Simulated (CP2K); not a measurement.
# AM1 run of BH2O (SMILES [BH]O)

What is the vertical doublet–quartet gap of BH2O at AM1? 

Program for the calculation: CP2K 2026.2.

5 further runs of the same task are left out: 1 that didn't finish, 4 set aside as unsound or not needed.

## (1) Starting point

BH2O: 4 atoms, total charge 0, spin state doublet. SMILES: `[BH]O`. The coordinates come from a PBE0-D4/def2-TZVP relaxation.

Bond lengths: B1–O2 1.333 Å, B1–H3 1.201 Å, O2–H4 0.961 Å. Angles: B1–O2–H4 114.6°, O2–B1–H3 121.0°.

## (2) The energy at AM1

File job.inp:

```
&GLOBAL
   PROJECT job
   RUN_TYPE ENERGY
   PRINT_LEVEL MEDIUM
&END

&FORCE_EVAL
   METHOD Quickstep
   &DFT
      MULTIPLICITY 2
      LSD T
      &QS
         METHOD AM1
         EPS_DEFAULT 1.0E-10
         &SE
            &COULOMB
               CUTOFF [angstrom] 50
               RC_RANGE [angstrom] 0
            &END
            &EXCHANGE
               CUTOFF [angstrom] 50
               RC_RANGE [angstrom] 0
            &END
         &END
      &END
      ! isolated system
      &POISSON
         PERIODIC NONE
         POISSON_SOLVER ANALYTIC
      &END
      &SCF
         SCF_GUESS ATOMIC
         EPS_SCF 1.0E-07
         MAX_SCF 100
         ADDED_MOS 8
         &DIAGONALIZATION
            ALGORITHM STANDARD
         &END
         &MIXING
            METHOD DIRECT_P_MIXING
            ALPHA 0.4
         &END
      &END
      ! extra output
      &PRINT
         &MOMENTS
            PERIODIC F
            REFERENCE COM
            MAX_MOMENT 1
         &END
         &MO ON
            ENERGIES T
            OCCUPATION_NUMBERS T
            NDIGITS 6
            &EACH
               QS_SCF 0
            &END
            ADD_LAST NUMERIC
         &END
         &HIRSHFELD OFF
         &END
      &END
   &END
   ! atoms, cell and kinds
   &SUBSYS
      ! box in angstrom
      &CELL
         ABC 14.1 13.9 13
         PERIODIC NONE
      &END
      &COORD
         B     -0.006100    -0.485500     0.388300
         O      0.119700     0.544500    -0.448600
         H     -1.064200    -1.032400     0.540300
         H      1.006100     0.913200    -0.500300
      &END
      &TOPOLOGY
         &CENTER_COORDINATES
         &END
      &END
   &END
&END
```

Launch:

```bash
$ OMP_NUM_THREADS=1 cp2k.psmp -i job.inp > job.out 2>&1
```

Log:

```text
CP2K| version string:                                       CP2K version 2026.2
[...]
 GLOBAL| Method name                                                        CP2K
[...]
 GLOBAL| Run type                                                         ENERGY
[...]
 *** WARNING in qs_environment.F:2191 :: More ADDED_MOs requested for beta ***
 *** spin than available.                                                  ***
 *** WARNING in qs_environment.F:2210 :: More added MOs requested than     ***
 *** available. The full set of unoccupied MOs will be used. Use           ***
 *** 'ADDED_MOS -1' to always use all available MOs and to get rid of this ***
[...]
                             - Atoms:                                          4
[...]
                             - Spherical basis functions:                     10
[...]
 Number of electrons:                                                          6
[...]
     1 P_Mix/Diag. 0.40E+00    0.0     0.57633343       -12.4441351306 -1.24E+01
[...]
    21 DIIS/Diag.  0.38E-07    0.0     0.00000003       -15.3204269207 -4.26E-14
  *** SCF run converged in    21 steps ***
  Core-core repulsion energy [eV]:                            311.23839468183320
  Core Hamiltonian energy [eV]:                              -677.52957809345764
  Two-electron integral energy [eV]:                         -101.19766874553993
  Electronic energy [eV]:                                    -728.12841246622759
  Total energy [eV]:                                         -416.89001778439433
  Atomic reference energy [eV]:                               415.59558271896765
  Heat of formation [kcal/mol]:                               -29.85038410659979
[...]
 SE_DIPOLE| Moment [Debye]         -1.33722005      -0.47059821       0.00536514
 SE_DIPOLE| Derivative [a.u.]       0.00000000       0.00000000       0.00000000
 ENERGY| Total FORCE_EVAL ( QS ) energy [hartree]            -15.320426920659866
[...]
```

It took 0.3 s on 1 thread of Arm Neoverse V1, shared host.

## (3) The quartet at the same level

File molecule.inp:

```
&GLOBAL
    PROJECT molecule
    RUN_TYPE ENERGY
    PRINT_LEVEL MEDIUM
&END GLOBAL

&FORCE_EVAL
    METHOD Quickstep
    &DFT
        CHARGE 0
        MULTIPLICITY 4
        LSD T
        &QS
            METHOD AM1
            EPS_DEFAULT 1.0E-10
            &SE
                &COULOMB
                    CUTOFF [angstrom] 50
                    RC_RANGE [angstrom] 0
                &END COULOMB
                &EXCHANGE
                    CUTOFF [angstrom] 50
                    RC_RANGE [angstrom] 0
                &END EXCHANGE
            &END SE
        &END QS
        # cluster boundary conditions
        &POISSON
            PERIODIC NONE
            POISSON_SOLVER ANALYTIC
        &END POISSON
        # SCF settings
        &SCF
            SCF_GUESS ATOMIC
            EPS_SCF 1.0E-07
            MAX_SCF 40
            &OT ON
                MINIMIZER CG
                PRECONDITIONER FULL_SINGLE_INVERSE
            &END OT
            &OUTER_SCF
                EPS_SCF 1.0E-07
                MAX_SCF 10
            &END OUTER_SCF
        &END SCF
        # extra output
        &PRINT
            &MOMENTS
                PERIODIC F
                REFERENCE COM
                MAX_MOMENT 1
            &END MOMENTS
            &MO_CUBES
                NLUMO 3
                NHOMO -1
                WRITE_CUBE F
            &END MO_CUBES
            &HIRSHFELD OFF
            &END HIRSHFELD
        &END PRINT
    &END DFT
    &SUBSYS
        &CELL
            ABC [angstrom] 14.1 13.9 13
            PERIODIC NONE
        &END CELL
        &COORD
            B     -0.006100    -0.485500     0.388300
            O      0.119700     0.544500    -0.448600
            H     -1.064200    -1.032400     0.540300
            H      1.006100     0.913200    -0.500300
        &END COORD
        &TOPOLOGY
            &CENTER_COORDINATES
            &END CENTER_COORDINATES
        &END TOPOLOGY
    &END SUBSYS
&END FORCE_EVAL
```

Launch:

```bash
$ OMP_NUM_THREADS=1 cp2k.psmp -i molecule.inp > molecule.out 2>&1
```

Log:

```text
CP2K| version string:                                       CP2K version 2026.2
[...]
 GLOBAL| Method name                                                        CP2K
[...]
 GLOBAL| Run type                                                         ENERGY
[...]
                             - Atoms:                                          4
[...]
                             - Spherical basis functions:                     10
[...]
 Number of electrons:                                                          7
[...]
     1 OT CG       0.80E-01    0.0     0.31889541       -13.5250890408 -1.35E+01
[...]
    15 OT CG       0.82E+00    0.0     0.00000010       -15.0660203924 -1.24E-12
  *** SCF run converged in    15 steps ***
  Core-core repulsion energy [eV]:                            311.23839468183320
  Core Hamiltonian energy [eV]:                              -636.87319232016887
  Two-electron integral energy [eV]:                         -168.66493289847560
  Electronic energy [eV]:                                    -721.20565876940668
  Total energy [eV]:                                         -409.96726408757343
  Atomic reference energy [eV]:                               415.59558271896765
  Heat of formation [kcal/mol]:                               129.79212129584124
[...]
 SE_DIPOLE| Moment [Debye]          0.49629744       0.13693548       0.03006077
 SE_DIPOLE| Derivative [a.u.]       0.00000000       0.00000000       0.00000000
 *** WARNING in qs_scf_post_se.F:140 :: Printing of MO cube files not ***
 *** implemented for Semi-Empirical method.                           ***
 ENERGY| Total FORCE_EVAL ( QS ) energy [hartree]            -15.066020392373250
[...]
```

It took 1.2 s on 1 thread of Arm Neoverse V1, shared host.

## (4) What came out

Level: AM1.

```
                                        quantity           value
                           doublet: total energy    -15.32043 Eh
                          doublet: dipole moment          1.42 D
     doublet: HOMO energy (highest over α and β)        -8.37 eV
      doublet: LUMO energy (lowest over α and β)         0.86 eV
                      doublet: heat of formation  -29.9 kcal/mol
                           quartet: total energy    -15.06602 Eh
                          quartet: dipole moment          0.52 D
                      quartet: heat of formation  129.8 kcal/mol
vertical energy of the quartet above the doublet        6.923 eV
```

What this shows: At this shape the quartet lies 6.92 eV (160 kcal/mol) above the doublet.
